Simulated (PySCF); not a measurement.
Input file for PySCF: R-HF/3-21G on CH6Si (SMILES C[SiH3]), a point of a bond scan (R = 2.251 Å).

```python
from pyscf import gto, scf, dft, mp
from pyscf.data.elements import chemcore

mol = gto.M(
    atom='''
    C    -1.23648686   -0.11630014    0.01880170
    Si    1.00472420    0.09450126   -0.01527758
    H    -1.68363263    0.59555750    0.71505463
    H    -1.52801724   -1.12125862    0.32947400
    H    -1.65959714    0.06752666   -0.97045772
    H     1.39438519    1.46191828   -0.43810015
    H     1.60623145   -0.87526111   -0.96300850
    H     1.57351085   -0.15642885    1.33155566
    ''',
    basis='3-21g',
    charge=0, spin=0, verbose=3, max_memory=1800)
mf = scf.RHF(mol)
mf.conv_tol = 1e-8
mf.max_cycle = 100
mf.kernel()
if not mf.converged:
    mf = mf.newton().run(mf.mo_coeff, mf.mo_occ)
```

It printed:

```
converged SCF energy = -328.500215619413
```

The calculation finished and met its thresholds.

Cost: about 0.10 core-seconds (a rough figure).
